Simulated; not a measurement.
One composition, many first guesses: [acetaldehyde]+. Multiplicity 2 throughout.

Atoms are numbered as in this geometry, which each start damages in one way:

```xyz
7

C     -0.6201    -0.0302    -0.1783
C      0.8195     0.0107     0.2231
O      1.6143    -0.8691     0.0575
H     -0.8247     0.7891    -0.8651
H     -1.2427     0.1166     0.7024
H     -0.8616    -0.9789    -0.6497
H      1.1154     0.9618     0.7101
```
Charge +1, spin multiplicity 2.

A. bond C2-O3 stretched by 0.5 A
B. bond C1-H5 stretched by 0.5 A
C. positions of C1 and O3 exchanged
D. positions of C2 and O3 exchanged
E. all coordinates scaled by 1.25
F. all coordinates scaled by 0.88

**Question.** Which starts end as the molecule drawn (same bond graph) with PBE0-D3(BJ)/def2-TZVP, unrestricted?

**Answer.** A, B, E, F. The others end as: C → complex of C2H2 + H2O (closest contact O···H 1.6 Å, total charge +1); D → lost C–C, C–H; formed C–O, O–H (bonds: 3 C–H, 2 C–O, 1 H–O).

```csv
,first stationary point,ΔE (kcal/mol)
A,minimum,0.0
B,minimum,0.0
C,minimum,54.3
D,minimum,80.7
E,minimum,0.0
F,minimum,0.0
```

ΔE is the electronic energy of the final structure above the lowest one found. Bonds are judged by distance (1.2 times the sum of covalent radii, 1.32 for bridging hydrogen, 1.5 where pieces are held stiffly; atoms across a flat four-ring of two O, N, S or halogen bridges, and doubly bridged s-block atoms, are not joined). A few starts can't show that the lowest structure is among them.
C: Which piece holds the charge and spin is not read from the run.
